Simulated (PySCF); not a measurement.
**Substituent chemical shifts**

Parent skeleton `[CH2:1]1[CH2:2][CH2:3]1`; one hydrogen on atom 1 is replaced by X. Hydrogens on one atom are averaged.

Calculated, not measured (PySCF 2.14): geometry from PBE0-D3(BJ)/def2-SVP, shieldings: GIAO PBE0/pcSseg-1. One computed conformer, isolated molecule, fast rotation and ring inversion assumed for equivalent nuclei, no relativistic terms.

δ = σ(ref) − σ, references computed at the same level: TMS for $^{13}$C and $^{1}$H.

Parent (X = H): C1 -1.4, C2/C3 -1.4, H(C1) 0.26, H(C2)/H(C3) 0.26 ppm. Effects are Δδ = δ(X) − δ(H), positive for deshielding.

Question: Order these by the shift of H(C1), most shielded first.
A. X = OCH3
B. X = C2F5
C. X = CF=CF2
D. X = COO-
E. X = CH2CN
F. X = N=CH2

Answer: D (+0.37 ppm), E (+0.57 ppm), B (+0.93 ppm), C (+1.12 ppm), F (+2.11 ppm), A (+2.51 ppm).

Question: Order these by the shift of C1, most shielded first.
A. X = N=CH2
B. X = OCH3
C. X = BH2
D. X = C2F5
E. X = B(OH)2
F. X = CH2CN

Answer: E (-2.2 ppm), F (+10.9 ppm), D (+13.6 ppm), C (+18.5 ppm), A (+46.5 ppm), B (+55.7 ppm).

Question: Order these by the shift of H(C2)/H(C3), most shielded first.
A. X = N=CH2
B. X = COO-
C. X = BH2
D. X = B(OH)2
E. X = CF=CF2
F. X = cPr

Answer: B (-0.34 ppm), F (+0.07 ppm), D (+0.35 ppm), E (+0.54 ppm), A (+0.70 ppm), C (+0.87 ppm).

Run times: 10 timed runs behind this (PBE0/pcSseg-1 NMR shielding; inputs of 9 to 16 atoms) took 2.5 to 36 s of wall time each (median 14 s), on one thread of various AMD EPYC, Arm Neoverse and Intel Xeon processors (where recorded). Some hosts were shared, so the times are rough.
